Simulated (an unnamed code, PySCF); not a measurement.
Dimer: CH4 (SMILES C) (first 5 atoms) with CH4 (SMILES C); geometry from B3LYP-D3(BJ)/def2-TZVP, rigid monomers moved along the line of their centres of mass till C1···C6 is 4.23 Å.
(charge 0, multiplicity 1):
```xyz
10

C      0.0422    -0.1121     0.0652
H     -0.0644    -1.0933     0.5255
H      0.0789    -0.2194    -1.0181
H     -0.8074     0.5108     0.3411
H      0.9616     0.3540     0.4163
C     -0.0549     0.1457     4.2853
H     -0.2711     1.1091     3.8260
H     -0.8061    -0.5792     3.9753
H      0.9293    -0.1943     3.9661
H     -0.0714     0.2466     5.3696
```

Interaction energies are E(AB) − E(A) − E(B) at the monomers' geometry in the complex; basis-set methods are counterpoise corrected.

Cores are frozen in the correlated methods. CBS(a, b) extrapolates the correlation energy as X⁻³ and adds the Hartree–Fock energy of set b.

Programs: unnamed code; PySCF for the dispersion terms. Each number belongs to the level named beside it.

PBE/def2-TZVPPD gives -7.0 meV for the interaction energy.

Task: How do the other levels lie against it? Give each less PBE: PBE-D3(BJ)/def2-TZVPPD, r2SCAN/def2-TZVPPD, PBE0/def2-TZVPPD, wB97M-V/def2-TZVPPD, MP2/CBS(aug-cc-pVDZ, aug-cc-pVTZ), MP2/CBS(aug-cc-pVDZ, aug-cc-pVTZ) + ΔCCSD(T)/aug-cc-pVDZ.

Result: PBE-D3(BJ)/def2-TZVPPD -14.7; r2SCAN/def2-TZVPPD -0.2; PBE0/def2-TZVPPD 2.4; wB97M-V/def2-TZVPPD -6.0; MP2/CBS(aug-cc-pVDZ, aug-cc-pVTZ) -6.7; MP2/CBS(aug-cc-pVDZ, aug-cc-pVTZ) + ΔCCSD(T)/aug-cc-pVDZ -7.5 meV. 1 of 6 lie above PBE; the widest gap is to PBE-D3(BJ)/def2-TZVPPD.
